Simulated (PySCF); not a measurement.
Isomers of C5H8, one GFN2-xTB conformer each. Single-point energies are computed at PBE0/pcSseg-1 (PySCF, gas phase, no added dispersion term), electronic only.

Task: Rank them by PBE0/pcSseg-1 energy, lowest first (kcal/mol).
A. `[CH2:1]=[CH:2]/[CH:3]=[CH:4]/[CH3:5]` with C1–C2–C3–C4 180°
B. 3-methyl-1,2-butadiene (`C=C=C(C)C`)
C. `[CH:1]#[C:2][CH2:3][CH2:4][CH3:5]` with C2–C3–C4–C5 180°
D. `CC1=C[C@@H]1C`
E. spiropentane, `C1CC21CC2`
F. `[CH2:1]=[CH:2][CH:3]1[CH2:4][CH2:5]1` with C1–C2–C3–C4 -145°

Result: A (0.0), F (8.2), B (11.8), E (17.3), C (18.5), D (27.9).

As drawn, the highest has a three-membered ring, which the lowest lacks. Neighbours under 2.5 kcal/mol apart (C1CC12CC2 and C#CCCC) can change places with a better method, another conformer or zero-point energy. GFN2-xTB itself gives, in the same order: 0.1, 0.0, 7.1, 0.5, 8.2, 21.1. GFN2-xTB puts C=CC1CC1 lowest instead; measured from each level's own lowest isomer, the values differ by up to 16.8 kcal/mol (C1CC12CC2: 0.5 against 17.3).

Task: Which frontier levels, dipoles and rotational constants go with these structures?

Result: 
| SMILES | HOMO (eV, PBE0/pcSseg-1) | LUMO (eV) | dipole (D) | A, B, C (MHz) |
| --- | --- | --- | --- | --- |
| C=C/C=C/C | -6.48 | -0.54 | 0.67 | 28811, 2194, 2065 |
| C=CC1CC1 | -6.91 | 0.52 | 0.53 | 15320, 3094, 2975 |
| C=C=C(C)C | -6.91 | 0.68 | 0.63 | 8426, 3649, 2676 |
| C1CC12CC2 | -7.86 | 1.95 | 0.00 | 10744, 4186, 4184 |
| C#CCCC | -7.67 | 1.22 | 0.85 | 23390, 2274, 2156 |
| CC1=C[C@@H]1C | -6.80 | 0.55 | 0.82 | 9798, 3755, 3051 |

Timing: 6 timed runs behind this (PBE0/pcSseg-1 NMR shielding; inputs of 13 atoms) took 6.9 to 10 s of wall time each (median 9.6 s), on one thread (processor not recorded).
